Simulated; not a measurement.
Compare A (`C#CCCS`) with its isomer B (`CCC1=CS1`).

Computed with an electronic-structure code on PBE0-D4/def2-TZVP structures; ΔE is electronic, products minus reactants. CCSD(T)/CBS adds triple-zeta CCSD(T) − MP2 to the extrapolated MP2 energy (def2 sets, frozen cores). DFT in def2-TZVPP. B3LYP here is the variant with VWN-RPA as its local correlation; programs differ in this. One conformer a species, not always the lowest.

Task: Which is lower in electronic energy at CCSD(T)/CBS, and by how much? (Estimate.)

Result: the program gave: A, by 12.7 kcal/mol.

Task: Give E(B) − E(A) in kcal/mol with PBE0-D4, PBE-D4, MP2/def2-TZVPP, r2SCAN-D4, B2PLYP, B3LYP, CCSD(T)/def2-TZVPP. (Best estimate.)

Result: Computed: PBE0-D4 8.6, PBE-D4 7.6, MP2/def2-TZVPP 12.5, r2SCAN-D4 9.7, B2PLYP 12.7, B3LYP 11.8, CCSD(T)/def2-TZVPP 13.3. None reverses the order clearly.

Largest T1 diagnostic: 0.011.

In def2-TZVPP, CCSD(T) changes the Hartree–Fock value by −4.5 kcal/mol (the triples alone add −1.1 kcal/mol) and MP2 changes it by −5.3 kcal/mol. From PBE to PBE0 (25 % exact exchange), in def2-TZVPP and without D4, E(B) − E(A) moves by +1.0 kcal/mol.

Wall times of runs on species here (11 atoms): PBE-D4/def2-TZVPP single point (2 runs), 1.9 to 2.3 s each; PBE0-D4/def2-TZVP vibrational analysis, 2.4 min. They ran on 4 threads of Arm Neoverse V2 (where recorded). Some hosts were shared, so the times are rough. The program was a development build.
